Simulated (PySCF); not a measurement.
Constitutional and geometric isomers with formula C3H6O. Isolated molecules, 0 K electronic values unless said otherwise. One relaxed conformer stands for each flexible species; it need not be the lowest. Strings in code marks are SMILES.

Method: PySCF with PBE-D3(BJ)/def2-TZVP // B3LYP-D3(BJ)/def2-TZVP. 

| species | HOMO (eV) | HOMO–LUMO gap (eV) |
|---|---|---|
| `CC(C)=O` | -5.60 | ___ |
| `C=CCO` (C–C–C–O torsion -128°, C–C–O–H torsion -169°) | -6.13 | 5.13 |
| `CC(O)=C` (C–C–O–H torsion 0°) | -5.40 | ___ |
| `C1CCO1` | -5.55 | ___ |
| `C(/C)=C\O` (C–C–O–H torsion 180°) | -5.11 | 5.13 |
| `C=COC` (C–C–O–C torsion 0°) | -5.51 | 5.37 |
| `OC1CC1` (H–O–C–C torsion 144°) | -6.05 | ___ |
| `CCC=O` (C–C–C–O torsion 124°) | -5.79 | 3.88 |

Problem. Complete the blanks.

Solution. 
- `CC(C)=O`, HOMO–LUMO gap (eV): 4.07
- `CC(O)=C` (C–C–O–H torsion 0°), HOMO–LUMO gap (eV): 5.27
- `C1CCO1`, HOMO–LUMO gap (eV): 6.11
- `OC1CC1` (H–O–C–C torsion 144°), HOMO–LUMO gap (eV): 6.46
